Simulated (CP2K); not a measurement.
# C4H10N (SMILES C[CH]NCC): AM1

Aim: the vertical electron affinity of C4H10N at AM1, from 2 runs. 

The calculation is run with CP2K 2026.2.

2 further runs of the same task are left out: 2 set aside as unsound or not needed.

### 1 Starting point

C4H10N has 15 atoms, charge 0, and is taken as a doublet. SMILES: `C[CH]NCC`. Geometry: relaxed at GFN2-xTB. This is one conformer, not always the lowest.

Bond lengths: C1–C2 1.485 Å, C2–N3 1.395 Å, N3–C4 1.447 Å, C4–C5 1.528 Å, C1–H6 1.100 Å, C1–H7 1.088 Å, C1–H8 1.091 Å, C2–H9 1.076 Å, N3–H10 1.011 Å, C4–H11 1.093 Å, C4–H12 1.101 Å, C5–H13 1.086 Å, C5–H14 1.087 Å, C5–H15 1.087 Å. Some angles: C1–C2–N3 118.0°, C2–N3–C4 119.2°, N3–C4–C5 110.7°, C1–C2–H9 118.9°, N3–C2–H9 115.2°, C2–C1–H6 112.8°, C2–C1–H7 110.0°, C2–C1–H8 110.7°, C2–N3–H10 112.7°, C4–N3–H10 114.8°.

### 2 Energy and forces at AM1

File molecule.xyz:

```xyz
15

C     -0.287730     0.037970     2.426910
C     -0.563260     0.125220     0.970590
N      0.262920    -0.590860     0.104190
C     -0.038620    -0.600100    -1.310860
C      0.496610     0.662190    -1.986220
H      0.628010     0.571040     2.720480
H     -1.113460     0.471570     2.987850
H     -0.167310    -1.002260     2.734750
H     -0.962410     1.040890     0.570190
H      0.542710    -1.484980     0.483130
H      0.438500    -1.474720    -1.759650
H     -1.122370    -0.672620    -1.488280
H      0.021700     1.545440    -1.569160
H      1.569200     0.742370    -1.830060
H      0.295510     0.628840    -3.053860
```

File molecule.inp:

```
&FORCE_EVAL
  METHOD QUICKSTEP
  &DFT
    CHARGE 0
    MULTIPLICITY 2
    UNRESTRICTED_KOHN_SHAM T
    ! Quickstep
    &QS
      METHOD AM1
      EPS_DEFAULT 1.0E-10
      &SE
        &COULOMB
          CUTOFF [angstrom] 50
          RC_RANGE [angstrom] 0
        &END COULOMB
        &EXCHANGE
          CUTOFF [angstrom] 50
          RC_RANGE [angstrom] 0
        &END EXCHANGE
      &END SE
    &END QS
    ! no periodic images
    &POISSON
      PERIODIC NONE
      POISSON_SOLVER ANALYTIC
    &END POISSON
    ! SCF settings
    &SCF
      SCF_GUESS ATOMIC
      EPS_SCF 1.0E-07
      MAX_SCF 50
      &OT ON
        MINIMIZER DIIS
        PRECONDITIONER FULL_SINGLE_INVERSE
      &END OT
      &OUTER_SCF
        EPS_SCF 1.0E-07
        MAX_SCF 10
      &END OUTER_SCF
    &END SCF
    &PRINT
      &MOMENTS
        PERIODIC F
        REFERENCE COM
        MAX_MOMENT 1
      &END MOMENTS
      &MO_CUBES
        NLUMO 3
        NHOMO -1
        WRITE_CUBE F
      &END MO_CUBES
      &HIRSHFELD OFF
      &END HIRSHFELD
    &END PRINT
  &END DFT
  &SUBSYS
    &CELL
      ABC [angstrom] 18.7 19 22
      PERIODIC NONE
    &END CELL
    &TOPOLOGY
      COORD_FILE_NAME molecule.xyz
      COORD_FILE_FORMAT XYZ
      &CENTER_COORDINATES
      &END CENTER_COORDINATES
    &END TOPOLOGY
  &END SUBSYS
  ! extra output
  &PRINT
    &FORCES ON
    &END FORCES
  &END PRINT
&END FORCE_EVAL

&GLOBAL
  PROJECT molecule
  RUN_TYPE ENERGY_FORCE
  PRINT_LEVEL MEDIUM
&END GLOBAL
```

Started as:

```sh
$ OMP_NUM_THREADS=1 cp2k.psmp -i molecule.inp > molecule.out 2>&1
```

Standard output, shortened:

```text
CP2K| version string:                                       CP2K version 2026.2
[...]
 GLOBAL| Method name                                                        CP2K
[...]
 GLOBAL| Run type                                                   ENERGY_FORCE
[...]
                             - Atoms:                                         15
[...]
                             - Spherical basis functions:                     30
[...]
 Number of electrons:                                                         16
[...]
     1 OT DIIS     0.80E-01    0.0     0.14066365       -23.7656421800 -2.38E+01
[...]
    39 OT DIIS     0.80E-01    0.0     0.00000010       -31.4748732561 -3.41E-13
  *** SCF run converged in    39 steps ***
  Core-core repulsion energy [eV]:                           2457.10207371464594
  Core Hamiltonian energy [eV]:                             -1315.98908475161556
  Two-electron integral energy [eV]:                        -3995.17569394505790
  Electronic energy [eV]:                                   -3313.57693172414474
  Total energy [eV]:                                         -856.47485800949846
  Atomic reference energy [eV]:                               856.77086093689184
  Heat of formation [kcal/mol]:                                 6.82599020635898
[...]
 SE_DIPOLE| Moment [Debye]         -0.02924492       0.60472624       0.48736188
 SE_DIPOLE| Derivative [a.u.]       0.00000000       0.00000000       0.00000000
 *** WARNING in qs_scf_post_se.F:140 :: Printing of MO cube files not ***
 *** implemented for Semi-Empirical method.                           ***
 ENERGY| Total FORCE_EVAL ( QS ) energy [hartree]            -31.474873256148513
 FORCES| Atomic forces [hartree/bohr]
 FORCES|   Atom     x               y               z               |f|
 FORCES|      1 -5.20714437E-03 -8.36844608E-04 -1.59372808E-02   1.67872446E-02
 FORCES|      2  3.44135372E-02 -1.21898256E-02 -4.15647075E-03   3.67445185E-02
 FORCES|      3 -1.18196051E-02 -7.31709148E-03  1.88103191E-02   2.33895489E-02
 FORCES|      4  7.70795981E-03  2.01517627E-02  1.50886445E-02   2.63281860E-02
 FORCES|      5 -6.82199386E-03 -1.52555103E-02  5.33234120E-03   1.75414953E-02
 FORCES|      6  1.29361382E-02  8.77230873E-03 -3.14117760E-04   1.56331616E-02
 FORCES|      7 -1.74441997E-02  8.60490710E-03  9.24897082E-03   2.15380591E-02
 FORCES|      8  1.43661916E-03 -1.97637146E-02  6.65539212E-03   2.09036488E-02
 FORCES|      9 -1.22097727E-02  1.09121434E-02 -5.20130362E-03   1.71815885E-02
 FORCES|     10 -2.41333836E-03  7.49153552E-03 -6.95833651E-03   1.05055106E-02
 FORCES|     11  1.01776005E-02 -1.80951250E-02 -9.28918562E-03   2.27443635E-02
 FORCES|     12 -1.80479996E-02 -7.06021484E-04 -3.19846934E-03   1.83428177E-02
 FORCES|     13 -1.02840551E-02  1.87011178E-02  8.39968702E-03   2.29357437E-02
[...]
```

Run time: 1.8 s. Hardware: 1 thread of Arm Neoverse V1, shared host.

### 3 The singlet anion at the same level

molecule.xyz is that of step 2.

File qs.inp:

```
&GLOBAL
   PROJECT qs
   RUN_TYPE ENERGY_FORCE
   PRINT_LEVEL MEDIUM
&END GLOBAL

&FORCE_EVAL
   METHOD QS
   &DFT
      CHARGE -1
      MULTIPLICITY 1
      ! Quickstep
      &QS
         METHOD AM1
         EPS_DEFAULT 1.0E-10
         &SE
            &COULOMB
               CUTOFF [angstrom] 50
               RC_RANGE [angstrom] 0
            &END COULOMB
            &EXCHANGE
               CUTOFF [angstrom] 50
               RC_RANGE [angstrom] 0
            &END EXCHANGE
         &END SE
      &END QS
      ! no periodic images
      &POISSON
         PERIODIC NONE
         POISSON_SOLVER ANALYTIC
      &END POISSON
      ! self-consistent field
      &SCF
         SCF_GUESS ATOMIC
         EPS_SCF 1.0E-07
         MAX_SCF 100
         ADDED_MOS 2
         &DIAGONALIZATION
            ALGORITHM STANDARD
         &END DIAGONALIZATION
         &MIXING
            METHOD DIRECT_P_MIXING
            ALPHA 0.4
         &END MIXING
      &END SCF
      ! extra output
      &PRINT
         &MOMENTS
            PERIODIC F
            REFERENCE COM
            MAX_MOMENT 1
         &END MOMENTS
         &MO ON
            ENERGIES T
            OCCUPATION_NUMBERS T
            NDIGITS 6
            &EACH
               QS_SCF 0
            &END EACH
            ADD_LAST NUMERIC
         &END MO
         &HIRSHFELD OFF
         &END HIRSHFELD
      &END PRINT
   &END DFT
   ! structure
   &SUBSYS
      ! vacuum box
      &CELL
         ABC [angstrom] 18.7 19 22
         PERIODIC NONE
      &END CELL
      &TOPOLOGY
         COORD_FILE_NAME molecule.xyz
         COORD_FILE_FORMAT XYZ
         &CENTER_COORDINATES
         &END CENTER_COORDINATES
      &END TOPOLOGY
   &END SUBSYS
   ! extra output
   &PRINT
      &FORCES ON
      &END FORCES
   &END PRINT
&END FORCE_EVAL
```

Started as:

```sh
$ OMP_NUM_THREADS=1 cp2k.psmp -i qs.inp -o qs.out
```

Standard output, shortened:

```text
CP2K| version string:                                       CP2K version 2026.2
[...]
 GLOBAL| Method name                                                        CP2K
[...]
 GLOBAL| Run type                                                   ENERGY_FORCE
[...]
                             - Atoms:                                         15
[...]
                             - Spherical basis functions:                     30
[...]
 Number of electrons:                                                         32
[...]
     1 P_Mix/Diag. 0.40E+00    0.0     0.84582062       -22.0003480433 -2.20E+01
[...]
    24 DIIS/Diag.  0.44E-07    0.0     0.00000008       -31.4316790483 -9.95E-14
  *** SCF run converged in    24 steps ***
  Core-core repulsion energy [eV]:                           2457.10207371464594
  Core Hamiltonian energy [eV]:                             -1334.39450230636771
  Two-electron integral energy [eV]:                        -3956.01411049483795
  Electronic energy [eV]:                                   -3312.40155755378692
  Total energy [eV]:                                         -855.29948383914075
  Atomic reference energy [eV]:                               856.77086093689184
  Heat of formation [kcal/mol]:                                33.93076462977822
[...]
 SE_DIPOLE| Moment [Debye]         -1.49932601       0.63805979       3.93805801
 SE_DIPOLE| Derivative [a.u.]       0.00000000       0.00000000       0.00000000
 ENERGY| Total FORCE_EVAL ( QS ) energy [hartree]            -31.431679048291578
[...]
```

Wall time 0.29 s (1 thread of Arm Neoverse V1, shared host).

### 4 Results

At AM1:

| quantity | value |
| --- | --- |
| doublet C4H10N: total energy | -31.47487 Eh |
| doublet C4H10N: dipole moment | 0.78 D |
| doublet C4H10N: heat of formation at this unrelaxed shape | 6.8 kcal/mol |
| doublet C4H10N: largest force on an atom | 1.889 eV/Å |
| singlet anion: total energy | -31.43168 Eh |
| singlet anion: HOMO energy | 0.55 eV |
| singlet anion: LUMO energy | 8.44 eV |
| singlet anion: HOMO–LUMO gap | 7.89 eV |
| singlet anion: heat of formation at this unrelaxed shape | 33.9 kcal/mol |
| singlet anion: largest force on an atom | 2.777 eV/Å |
| vertical electron affinity (to the singlet anion) | -1.175 eV |

What this shows: The anion lies 1.18 eV (27 kcal/mol) above the neutral: the electron isn't bound at this level. The largest force (doublet C4H10N) is 1.89 eV/Å: the shape isn't a stationary point for this species at this level. The HOMO (singlet anion) lies at positive energy, 0.55 eV: the electron is unbound at this level or held by a compact basis; values depend on the basis.
